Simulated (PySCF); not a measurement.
**One shape, several levels: C5H9N (pivalonitrile)**

We compute a comparison of 4 runs (HF/3-21G, HF/def2-SVP, B3LYP/6-31G*, PBE0/def2-SVP) of C5H9N (pivalonitrile). Input form: a Python script.

The calculation is run with PySCF 2.14.0.

**1. The molecule**

C5H9N has 15 atoms, charge 0, and is taken as a singlet. SMILES: `CC(C)(C)C#N`. Geometry: relaxed at PBE0-D4/def2-TZVP.

Bond lengths: C1–C2 1.531 Å, C2–C3 1.531 Å, C2–C4 1.531 Å, C2–C5 1.466 Å, C5–N6 1.150 Å, C1–H7 1.093 Å, C1–H8 1.091 Å, C1–H9 1.091 Å, C3–H10 1.091 Å, C3–H11 1.093 Å, C3–H12 1.091 Å, C4–H13 1.091 Å, C4–H14 1.093 Å, C4–H15 1.091 Å. Some angles: C1–C2–C3 110.4°, C1–C2–C4 110.4°, C1–C2–C5 108.6°, C3–C2–C4 110.4°, C3–C2–C5 108.6°, C4–C2–C5 108.6°, C2–C5–N6 180.0°, C2–C1–H7 109.3°, C2–C1–H8 111.1°, C2–C1–H9 111.1°.

**2. Energy and forces at HF/3-21G (run 1)**

The input, run.py:

```python
import pyscf.grad
from pyscf import gto, scf

molecule = gto.Mole()
molecule.atom = [
    ('C', (-0.570320, -0.557460, 1.247450)),
    ('C', (-0.057950, 0.186120, 0.011010)),
    ('C', (1.472110, 0.153660, -0.034410)),
    ('C', (-0.641880, -0.431590, -1.262420)),
    ('C', (-0.492870, 1.583980, 0.093630)),
    ('N', (-0.833980, 2.680430, 0.158520)),
    ('H', (-0.252250, -1.601440, 1.197460)),
    ('H', (-1.659980, -0.529960, 1.298830)),
    ('H', (-0.171850, -0.117930, 2.163310)),
    ('H', (1.850770, 0.692510, -0.904480)),
    ('H', (1.808650, -0.883880, -0.096200)),
    ('H', (1.901360, 0.603760, 0.862200)),
    ('H', (-0.295270, 0.098740, -2.150890)),
    ('H', (-0.323950, -1.474260, -1.335440)),
    ('H', (-1.732620, -0.402690, -1.248560)),
]
molecule.basis = '3-21g'
molecule.spin = 0
molecule.max_memory = 1860
molecule.verbose = 3
molecule.build()

calc0 = scf.RHF(molecule)
calc0.conv_tol = 1e-10
calc0.kernel()
if not calc0.converged:
    calc0 = calc0.newton().run(calc0.mo_coeff, calc0.mo_occ)

e_tot = calc0.e_tot
print('Final energy', e_tot)
grad = calc0.Gradients().kernel()
calc0.analyze()
```

On the command line:

```
OMP_NUM_THREADS=1 python run.py
```

Log:

```text
converged SCF energy = -247.654263414981
[... 11 lines left out ...]
MO #2   energy= -11.2313257704913  occ= 2
[... 6 lines left out ...]
MO #9   energy= -0.960795051956332 occ= 2
[... 6 lines left out ...]
MO #16  energy= -0.568127253493038 occ= 2
[... 6 lines left out ...]
MO #23  energy= -0.445266774353507 occ= 2
[... 6 lines left out ...]
MO #30  energy= 0.340411902568508  occ= 0
[... 6 lines left out ...]
MO #37  energy= 0.454457373990169  occ= 0
[... 6 lines left out ...]
MO #44  energy= 0.94497292122735   occ= 0
[... 6 lines left out ...]
MO #51  energy= 1.20512408202936   occ= 0
[... 6 lines left out ...]
MO #58  energy= 1.36748696904202   occ= 0
[... 6 lines left out ...]
MO #65  energy= 1.58494973179146   occ= 0
[... 6 lines left out ...]
MO #72  energy= 3.30597857768333   occ= 0
[... 16 lines left out ...]
Dipole moment(X, Y, Z, Debye):  1.20316, -3.86702, -0.22872
```

It took 3 s on 1 thread of Arm Neoverse V2, shared host; peak memory 0.15 GiB.

**3. Energy and forces at HF/def2-SVP (run 2)**

The input, calc.py:

```python
from pyscf import gto

mol = gto.Mole()
mol.atom = '''
C   -0.570320  -0.557460   1.247450
C   -0.057950   0.186120   0.011010
C    1.472110   0.153660  -0.034410
C   -0.641880  -0.431590  -1.262420
C   -0.492870   1.583980   0.093630
N   -0.833980   2.680430   0.158520
H   -0.252250  -1.601440   1.197460
H   -1.659980  -0.529960   1.298830
H   -0.171850  -0.117930   2.163310
H    1.850770   0.692510  -0.904480
H    1.808650  -0.883880  -0.096200
H    1.901360   0.603760   0.862200
H   -0.295270   0.098740  -2.150890
H   -0.323950  -1.474260  -1.335440
H   -1.732620  -0.402690  -1.248560
'''
mol.verbose = 4
mol.spin = 0
mol.max_memory = 1860
mol.basis = 'def2-svp'
mol.build()

mf = mol.RHF()
mf.conv_tol = 1e-10
mf.kernel()
if not mf.converged:
    mf = mf.newton().run(mf.mo_coeff, mf.mo_occ)

energy = mf.e_tot
print(f'total energy: {energy:.8f} hartree')
grad = mf.nuc_grad_method().kernel()
mf.analyze()
```

On the command line:

```
OMP_NUM_THREADS=1 python calc.py
```

Log:

```text
PySCF version 2.14.0

[... 85 lines left out ...]
One-electron Energy =                 -786.942665340322947
[... 13 lines left out ...]
MO #9   energy= -0.951709342541661 occ= 2
[... 11 lines left out ...]
MO #21  energy= -0.512637911624343 occ= 2
[... 11 lines left out ...]
MO #33  energy= 0.298469230889865  occ= 0
[... 11 lines left out ...]
MO #45  energy= 0.754028724540556  occ= 0
[... 11 lines left out ...]
MO #57  energy= 0.907897746203698  occ= 0
[... 11 lines left out ...]
MO #69  energy= 1.28036106569129   occ= 0
[... 11 lines left out ...]
MO #81  energy= 1.7941218656741    occ= 0
[... 11 lines left out ...]
MO #93  energy= 2.12485052481495   occ= 0
[... 11 lines left out ...]
MO #105 energy= 2.51424052745207   occ= 0
[... 11 lines left out ...]
MO #117 energy= 3.03272202982421   occ= 0
[... 11 lines left out ...]
MO #129 energy= 3.93402939238004   occ= 0
[... 108 lines left out ...]
pop of  10 H 2px          0.00035
pop of  10 H 2py          0.00151
pop of  10 H 2pz          0.00004
pop of  11 H 1s           0.90268
pop of  11 H 2s           0.00798
pop of  11 H 2px          0.00045
pop of  11 H 2py          0.00032
pop of  11 H 2pz          0.00111
pop of  12 H 1s           0.90267
pop of  12 H 2s           0.00798
pop of  12 H 2px          0.00014
pop of  12 H 2py          0.00037
pop of  12 H 2pz          0.00138
pop of  13 H 1s           0.90917
pop of  13 H 2s           0.00736
pop of  13 H 2px          0.00013
pop of  13 H 2py          0.00168
pop of  13 H 2pz          0.00009
pop of  14 H 1s           0.90268
pop of  14 H 2s           0.00798
pop of  14 H 2px          0.00182
pop of  14 H 2py          0.00002
pop of  14 H 2pz          0.00004
 ** Mulliken atomic charges  **
charge of    0C =     -0.22874
charge of    1C =      0.06582
charge of    2C =     -0.22873
charge of    3C =     -0.22873
charge of    4C =      0.10665
charge of    5N =     -0.25576
charge of    6H =      0.08157
charge of    7H =      0.08747
charge of    8H =      0.08747
charge of    9H =      0.08746
charge of   10H =      0.08157
charge of   11H =      0.08746
charge of   12H =      0.08747
charge of   13H =      0.08157
charge of   14H =      0.08746
Dipole moment(X, Y, Z, Debye):  1.24500, -4.00154, -0.23668
```

It took 17 s on 1 thread of Arm Neoverse V2, shared host; peak memory 0.38 GiB.

Run 3 isn't shown in full; the table further down has it.

**4. Energy and gradient at PBE0/def2-SVP (run 4)**

The input, job.py:

```python
from pyscf import gto, dft

mol = gto.M(
    atom='''
C       -0.570320      -0.557460       1.247450
C       -0.057950       0.186120       0.011010
C        1.472110       0.153660      -0.034410
C       -0.641880      -0.431590      -1.262420
C       -0.492870       1.583980       0.093630
N       -0.833980       2.680430       0.158520
H       -0.252250      -1.601440       1.197460
H       -1.659980      -0.529960       1.298830
H       -0.171850      -0.117930       2.163310
H        1.850770       0.692510      -0.904480
H        1.808650      -0.883880      -0.096200
H        1.901360       0.603760       0.862200
H       -0.295270       0.098740      -2.150890
H       -0.323950      -1.474260      -1.335440
H       -1.732620      -0.402690      -1.248560
''',
    verbose=4,
    spin=0,
    max_memory=1860,
    basis='def2-svp',
)

mf = dft.RKS(mol)
mf.xc = 'pbe0'
mf.grids.level = 5
mf.conv_tol = 1e-10
mf.kernel()
if not mf.converged:
    mf = mf.newton().run(mf.mo_coeff, mf.mo_occ)

e_final = mf.e_tot
print(f'total energy: {e_final:.8f} hartree')
grad = mf.nuc_grad_method().kernel()
mf.analyze()
```

On the command line:

```
OMP_NUM_THREADS=1 python job.py
```

Log:

```text
PySCF version 2.14.0

[... 99 lines left out ...]
One-electron Energy =                 -787.790023349373541
[... 13 lines left out ...]
MO #9   energy= -0.72470271046567  occ= 2
[... 11 lines left out ...]
MO #21  energy= -0.360547892320798 occ= 2
[... 11 lines left out ...]
MO #33  energy= 0.171085771370912  occ= 0
[... 11 lines left out ...]
MO #45  energy= 0.546812314409929  occ= 0
[... 11 lines left out ...]
MO #57  energy= 0.699469498157008  occ= 0
[... 11 lines left out ...]
MO #69  energy= 1.0549848741258    occ= 0
[... 11 lines left out ...]
MO #81  energy= 1.53295894111607   occ= 0
[... 11 lines left out ...]
MO #93  energy= 1.85139843962134   occ= 0
[... 11 lines left out ...]
MO #105 energy= 2.21192946924048   occ= 0
[... 11 lines left out ...]
MO #117 energy= 2.70449674997764   occ= 0
[... 11 lines left out ...]
MO #129 energy= 3.54438203383041   occ= 0
[... 108 lines left out ...]
pop of  10 H 2px          0.00024
pop of  10 H 2py          0.00095
pop of  10 H 2pz          0.00005
pop of  11 H 1s           0.88314
pop of  11 H 2s           0.00755
pop of  11 H 2px          0.00030
pop of  11 H 2py          0.00023
pop of  11 H 2pz          0.00070
pop of  12 H 1s           0.88314
pop of  12 H 2s           0.00755
pop of  12 H 2px          0.00011
pop of  12 H 2py          0.00025
pop of  12 H 2pz          0.00086
pop of  13 H 1s           0.88934
pop of  13 H 2s           0.00691
pop of  13 H 2px          0.00011
pop of  13 H 2py          0.00105
pop of  13 H 2pz          0.00008
pop of  14 H 1s           0.88315
pop of  14 H 2s           0.00755
pop of  14 H 2px          0.00114
pop of  14 H 2py          0.00004
pop of  14 H 2pz          0.00005
 ** Mulliken atomic charges  **
charge of    0C =     -0.29025
charge of    1C =      0.05353
charge of    2C =     -0.29024
charge of    3C =     -0.29025
charge of    4C =      0.08968
charge of    5N =     -0.22852
charge of    6H =      0.10251
charge of    7H =      0.10809
charge of    8H =      0.10809
charge of    9H =      0.10809
charge of   10H =      0.10251
charge of   11H =      0.10808
charge of   12H =      0.10809
charge of   13H =      0.10251
charge of   14H =      0.10808
Dipole moment(X, Y, Z, Debye):  1.16316, -3.73848, -0.22111
```

Wall time 78 s (1 thread of Arm Neoverse V2, shared host); peak memory 1.4 GiB.

**5. All runs side by side**

```
run                               level  Cartesian functions  integration grid  energy (Eh)  dipole moment (D)  HOMO energy (eV)  LUMO energy (eV)  wall time
  1                            HF/3-21G                   no                 –  -247.654263               4.06            -12.12              6.06        3 s
  2                         HF/def2-SVP                   no                 –  -248.847145               4.20            -12.31              4.16       17 s
  3  B3LYP/6-31G* (Cartesian functions)                  yes                 5  -250.696482               3.92             -8.63              1.28       61 s
  4                       PBE0/def2-SVP                   no                 5  -250.204142               3.92             -9.12              1.30       78 s
```

**6. Summary of results**

| quantity | value |
| --- | --- |
| run 4: total energy | -250.20414 Eh |
| run 4: dipole moment | 3.92 D |
| run 4: HOMO energy | -9.12 eV |
| run 4: LUMO energy | 1.30 eV |
| run 4: HOMO–LUMO gap | 10.42 eV |
| run 4: largest force on an atom | 1.005 eV/Å |

What this shows: The dipole moment (its size) runs from 3.92 D (B3LYP/6-31G*) to 4.20 D (HF/def2-SVP). The two ends differ in method and basis. The HOMO–LUMO gap runs from 9.91 eV (B3LYP/6-31G*) to 18.18 eV (HF/3-21G). Totals of different functionals can't be ranked against each other. All runs together took 2.7 min, the longest 78 s.
